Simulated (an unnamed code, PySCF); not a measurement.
The pair A = H2O (SMILES O) (first 3 atoms), B = C2H2 (SMILES C#C); geometry from B3LYP-D3(BJ)/def2-TZVP.
(charge 0, multiplicity 1):
```xyz
7

O      0.085    -0.311    -0.110
H      0.944    -0.138    -0.509
H     -0.540     0.245    -0.587
C     -0.050    -0.123     3.102
C     -0.083     0.023     4.291
H     -0.019    -0.246     2.040
H     -0.114     0.148     5.346
```

Rows in 6-31G* carry no dispersion term and start afresh at each structure (6-31G* with six Cartesian d functions).

The values were computed with the unnamed code; PySCF for 6-31G* rows. Each number belongs to the level named beside it.

Total energies (hartree), monomers frozen at their geometry in the pair:

```json
[
 {"structure": "AB", "HF/6-31G*": "-152.8326939", "HF/aug-cc-pVDZ": "-152.8733440", "B3LYP/6-31G*": "-153.7412999"},
 {"structure": "A in the pair's basis", "HF/6-31G*": "-76.0111914", "HF/aug-cc-pVDZ": "-76.0413744", "B3LYP/6-31G*": "-76.4105694"},
 {"structure": "B in the pair's basis", "HF/6-31G*": "-76.8174091", "HF/aug-cc-pVDZ": "-76.8288696", "B3LYP/6-31G*": "-77.3257050"},
 {"structure": "A", "HF/6-31G*": "-76.0102277", "HF/aug-cc-pVDZ": "-76.0410499", "B3LYP/6-31G*": "-76.4088116"},
 {"structure": "B", "HF/6-31G*": "-76.8172923", "HF/aug-cc-pVDZ": "-76.8286009", "B3LYP/6-31G*": "-77.3255358"}
]
```

### Question
Work out the interaction energy without and with the counterpoise correction, and the superposition error, for each level.

### Answer

E(AB) − E(A) − E(B), times 627.509 kcal/mol, with the monomers in their own basis and then in the pair's basis:
- HF/6-31G*: -3.25 uncorrected, -2.57 corrected; the monomers gain 0.68 kcal/mol from borrowed functions
- HF/aug-cc-pVDZ: -2.32 uncorrected, -1.95 corrected; the monomers gain 0.37 kcal/mol from borrowed functions
- B3LYP/6-31G*: -4.36 uncorrected, -3.15 corrected; the monomers gain 1.21 kcal/mol from borrowed functions
